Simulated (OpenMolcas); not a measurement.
# CH4MgO (SMILES [CH3][Mg][OH]): HF/cc-pVDZ (RICD fitting, thermostat Nose-Hoover, time step au 41.3)

Wanted: molecular dynamics of CH4MgO. 

Program for the calculation: OpenMolcas 26.06.

3 further runs of the same task are left out: 1 that didn't finish, 2 set aside as unsound or not needed.

### 1 The molecule

The species is CH4MgO (7 atoms), meant as a singlet with charge 0. As SMILES, `[CH3][Mg][OH]`. Geometry: a GFN2-xTB relaxation, a rough one for these elements and not checked as a minimum. The run starts from this shape.

Bond lengths: C1–Mg2 2.068 Å, Mg2–O3 1.696 Å, C1–H4 1.083 Å, C1–H5 1.084 Å, C1–H6 1.083 Å, O3–H7 0.949 Å. Angles: C1–Mg2–O3 131.3°, Mg2–C1–H4 109.0°, Mg2–C1–H5 110.5°, Mg2–C1–H6 108.0°, Mg2–O3–H7 177.1°, H4–C1–H5 109.9°, H4–C1–H6 109.5°, H5–C1–H6 110.0°.

### 2 A short trajectory at HF/cc-pVDZ (RICD fitting, thermostat Nose-Hoover, time step au 41.3)

The input, run.input:

```
* CH4MgO Hartree-Fock

&GATEWAY
  Coord
  7
  angstrom
  C       -0.997590       0.643510      -0.333450
  Mg       0.864330      -0.233060      -0.537820
  O        1.799790      -1.139590       0.548190
  H       -1.760980      -0.107540      -0.495890
  H       -1.117220       1.450670      -1.046420
  H       -1.077040       1.026930       0.676130
  H        2.288700      -1.640930       1.189260
  Basis=cc-pVDZ
  Group=NoSym
  RICD
>>> EXPORT MOLCAS_MAXITER=20
>>> Do While

&SEWARD

&SCF
  PrOrbitals=0

&ALASKA

&DYNAMIX
  VelVer
  DT=41.3
  Velo=3
  Ther=2
  Temp=500
>>> EndDo
```

Command:

```console
$ export MOLCAS_MEM=1860
$ pymolcas run.input > run.log
```

Log:

```text
--- Start Module: gateway ---
[...]
--- Stop Module: gateway /rc=_RC_ALL_IS_WELL_ ---
[...]
      Basis functions           66
[...]
       Convergence after  11 Iterations
[...]
::    Total SCF energy                               -314.6824062458
[...]
      Total spin, S                                     0.0000000000
[...]
      Total electronic charge=   30.000000
      Total            charge=   -0.000000
[...]
      Dipole Moment (debye):
      Origin of the operator (angstrom)=    0.6404   -0.2742   -0.1394
                   X=  1.8006E+00               Y=  4.3418E-02               Z= -2.4639E+00           Total=  3.0520E+00
      Quadrupole Moment (debye*angstrom):
[...]
 *              Molecular gradients               *
 **************************************************
  Irreducible representation: a
 ------------------------------------------------------------------------------------------
                              X                       Y                       Z
 ------------------------------------------------------------------------------------------
  C1               -8.33948954411579E-03   -2.46939870615570E-03    1.58035347306731E-02
  MG2               2.16313162752249E-02   -1.31068130209084E-02    5.07705080433940E-03
  O3               -3.71903433306597E-02    3.09178387421278E-02   -2.99191415743514E-02
  H4                7.76033733534032E-03    3.41442592000663E-03    1.40375008232430E-03
  H5                9.30759056152541E-03   -7.44294336762019E-03    2.35276042415888E-03
  H6               -4.02459786518206E-05   -3.01110251985404E-03   -6.99790014078161E-03
  H7                6.87083468131666E-03   -8.30200704761186E-03    1.22799456736136E-02
 ------------------------------------------------------------------------------------------
[...]
--- Start Module: alaska ---
--- Stop Module: alaska /rc=_RC_ALL_IS_WELL_ ---
--- Start Module: dynamix ---
[...]
--- Stop Module: dynamix /rc=_RC_ALL_IS_WELL_ ---
[...]
```

Run time: 43 s. Hardware: 1 thread of Arm Neoverse V1, shared host.

Steps, from the record of the run:

| step | potential energy change (eV) |
| --- | --- |
| 0 | 0.0000 |
| 1 | 0.0646 |
| 2 | 0.1571 |
| 3 | 0.1731 |
| 4 | 0.1369 |
| 5 | 0.1316 |
| 6 | 0.1565 |
| 7 | 0.1490 |
| 8 | 0.0721 |
| 9 | -0.0394 |
| 10 | -0.1024 |
| 11 | -0.0695 |
| 12 | 0.0155 |
| 13 | 0.0605 |
| 14 | 0.0502 |
| 15 | 0.0459 |
| 16 | 0.0826 |
| 17 | 0.1327 |
| 18 | 0.1258 |
| 19 | 0.0332 |

### 3 Results

At HF/cc-pVDZ (RICD fitting, thermostat Nose-Hoover, time step au 41.3):

```
                          quantity          value
potential energy of the last frame  -314.68118 Eh
```
